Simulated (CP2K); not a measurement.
# AM1 run of CH2BN (SMILES BC#N)

What is the vertical singlet–triplet gap of CH2BN at AM1? 

Program for the calculation: CP2K 2026.2.

4 further runs of the same task are left out: 4 set aside as unsound or not needed.

### Step 1. The structure to begin with

CH2BN has 5 atoms, charge 0, and is taken as a singlet. SMILES: `BC#N`. The coordinates come from a PBE0-D4/def2-TZVP relaxation.

Bond lengths: B1–C2 1.522 Å, C2–N3 1.154 Å, B1–H4 1.189 Å, B1–H5 1.189 Å. Angles: B1–C2–N3 180.0°, C2–B1–H4 118.9°, C2–B1–H5 118.9°, H4–B1–H5 122.2°.

### Step 2. A single-point energy at AM1

gas.inp reads:

```
&GLOBAL
  PROJECT_NAME gas
  RUN_TYPE ENERGY
  PRINT_LEVEL MEDIUM
&END

&FORCE_EVAL
  METHOD QS
  &DFT
    CHARGE 0
    MULTIPLICITY 1
    &QS
      METHOD AM1
      EPS_DEFAULT 1.0E-10
      &SE
        &COULOMB
          CUTOFF [angstrom] 50
          RC_RANGE [angstrom] 0
        &END
        &EXCHANGE
          CUTOFF [angstrom] 50
          RC_RANGE [angstrom] 0
        &END
      &END
    &END
    ! no periodic images
    &POISSON
      PERIODIC NONE
      POISSON_SOLVER ANALYTIC
    &END
    &SCF
      SCF_GUESS ATOMIC
      EPS_SCF 1.0E-06
      MAX_SCF 30
      &OT ON
        MINIMIZER DIIS
        PRECONDITIONER FULL_ALL
      &END
      &OUTER_SCF
        EPS_SCF 1.0E-06
        MAX_SCF 5
      &END
    &END
    ! extra output
    &PRINT
      &MOMENTS
        PERIODIC F
        REFERENCE COM
        MAX_MOMENT 1
      &END
      &MO_CUBES
        NLUMO 1
        NHOMO -1
        WRITE_CUBE F
      &END
      &HIRSHFELD OFF
      &END
    &END
  &END
  ! structure
  &SUBSYS
    ! box in angstrom
    &CELL
      ABC [angstrom] 11.5 13.1 12.5
      PERIODIC NONE
    &END
    &COORD
      B     -0.219200     0.441300    -0.341900
      C      0.352700    -0.696700     0.490700
      N      0.786500    -1.559600     1.122200
      H     -0.744300     0.187400    -1.377600
      H     -0.125900     1.554000     0.065300
    &END
    &TOPOLOGY
      &CENTER_COORDINATES
      &END
    &END
  &END
&END
```

On the command line:

```bash
$ OMP_NUM_THREADS=1 cp2k.psmp gas.inp > gas.out
```

The log of the run:

```text
CP2K| version string:                                       CP2K version 2026.2
[...]
 GLOBAL| Method name                                                        CP2K
[...]
 GLOBAL| Run type                                                         ENERGY
[...]
                             - Atoms:                                          5
[...]
                             - Spherical basis functions:                     14
[...]
 Number of electrons:                                                         14
[...]
     1 OT DIIS     0.15E+00    0.0     0.40939622       -12.7839238001 -1.28E+01
[...]
     8 OT DIIS     0.15E+00    0.0     0.00000019       -15.8188521146 -3.94E-11
  *** SCF run converged in     8 steps ***
  Core-core repulsion energy [eV]:                            505.08914096072021
  Core Hamiltonian energy [eV]:                              -661.17745768470991
  Two-electron integral energy [eV]:                         -548.72908067331934
  Electronic energy [eV]:                                    -935.54199802136941
  Total energy [eV]:                                         -430.45285706064931
  Atomic reference energy [eV]:                               432.44751181635451
  Heat of formation [kcal/mol]:                                45.99783504646397
[...]
 SE_DIPOLE| Moment [Debye]          0.89591555      -1.78298204       1.30437503
 SE_DIPOLE| Derivative [a.u.]       0.00000000       0.00000000       0.00000000
 *** WARNING in qs_scf_post_se.F:140 :: Printing of MO cube files not ***
 *** implemented for Semi-Empirical method.                           ***
 ENERGY| Total FORCE_EVAL ( QS ) energy [hartree]            -15.818852114606301
[...]
```

It took 0.8 s on 1 thread of Arm Neoverse N1, shared host; peak memory 0.14 GiB.

### Step 3. The triplet

run.inp reads:

```
&GLOBAL
   PROJECT_NAME run
   RUN_TYPE ENERGY
   PRINT_LEVEL MEDIUM
&END GLOBAL
&FORCE_EVAL
   METHOD Quickstep
   &DFT
      CHARGE 0
      MULTIPLICITY 3
      UKS T
      &QS
         METHOD AM1
         EPS_DEFAULT 1.0E-10
         &SE
            &COULOMB
               CUTOFF [angstrom] 50
               RC_RANGE [angstrom] 0
            &END COULOMB
            &EXCHANGE
               CUTOFF [angstrom] 50
               RC_RANGE [angstrom] 0
            &END EXCHANGE
         &END SE
      &END QS
      &POISSON
         PERIODIC NONE
         POISSON_SOLVER ANALYTIC
      &END POISSON
      &SCF
         SCF_GUESS ATOMIC
         EPS_SCF 1.0E-06
         MAX_SCF 150
         &DIAGONALIZATION
            ALGORITHM STANDARD
         &END DIAGONALIZATION
         &MIXING
            METHOD DIRECT_P_MIXING
            ALPHA 0.4
         &END MIXING
      &END SCF
      # extra output
      &PRINT
         &MOMENTS
            PERIODIC F
            REFERENCE COM
            MAX_MOMENT 1
         &END MOMENTS
         &MO ON
            ENERGIES T
            OCCUPATION_NUMBERS T
            NDIGITS 6
            &EACH
               QS_SCF 0
            &END EACH
            ADD_LAST NUMERIC
         &END MO
         &HIRSHFELD OFF
         &END HIRSHFELD
      &END PRINT
   &END DFT
   &SUBSYS
      &CELL
         ABC [angstrom] 11.5 13.1 12.5
         PERIODIC NONE
      &END CELL
      &COORD
         B     -0.219200     0.441300    -0.341900
         C      0.352700    -0.696700     0.490700
         N      0.786500    -1.559600     1.122200
         H     -0.744300     0.187400    -1.377600
         H     -0.125900     1.554000     0.065300
      &END COORD
      &TOPOLOGY
         &CENTER_COORDINATES
         &END CENTER_COORDINATES
      &END TOPOLOGY
   &END SUBSYS
&END FORCE_EVAL
```

On the command line:

```bash
$ OMP_NUM_THREADS=1 cp2k.psmp -i run.inp -o run.out
```

The log of the run:

```text
CP2K| version string:                                       CP2K version 2026.2
[...]
 GLOBAL| Method name                                                        CP2K
[...]
 GLOBAL| Run type                                                         ENERGY
[...]
                             - Atoms:                                          5
[...]
                             - Spherical basis functions:                     14
[...]
 Number of electrons:                                                          8
[...]
     1 P_Mix/Diag. 0.40E+00    0.0     0.35394488       -11.6379905819 -1.16E+01
[...]
    25 DIIS/Diag.  0.46E-06    0.0     0.00000074       -15.6345430590 -1.29E-11
  *** SCF run converged in    25 steps ***
  Core-core repulsion energy [eV]:                            505.08914096072021
  Core Hamiltonian energy [eV]:                              -664.41278226759141
  Two-electron integral energy [eV]:                         -532.22782258889379
  Electronic energy [eV]:                                    -930.52669356203830
  Total energy [eV]:                                         -425.43755260131809
  Atomic reference energy [eV]:                               432.44751181635451
  Heat of formation [kcal/mol]:                               161.65351258578559
[...]
 SE_DIPOLE| Moment [Debye]          1.41436564      -2.81182322       2.05830325
 SE_DIPOLE| Derivative [a.u.]       0.00000000       0.00000000       0.00000000
 ENERGY| Total FORCE_EVAL ( QS ) energy [hartree]            -15.634543059037162
[...]
```

Wall time 0.47 s (1 thread of Arm Neoverse N1, shared host); peak memory 0.13 GiB.

### Step 4. Summary of results

Level: AM1.

| quantity | value |
| --- | --- |
| singlet: total energy | -15.81885 Eh |
| singlet: dipole moment | 2.38 D |
| singlet: heat of formation | 46.0 kcal/mol |
| triplet: total energy | -15.63454 Eh |
| triplet: dipole moment | 3.76 D |
| triplet: HOMO energy (highest over α and β) | -7.01 eV |
| triplet: heat of formation | 161.7 kcal/mol |
| vertical energy of the triplet above the singlet | 5.015 eV |

What this shows: At this shape the triplet lies 5.02 eV (116 kcal/mol) above the singlet.
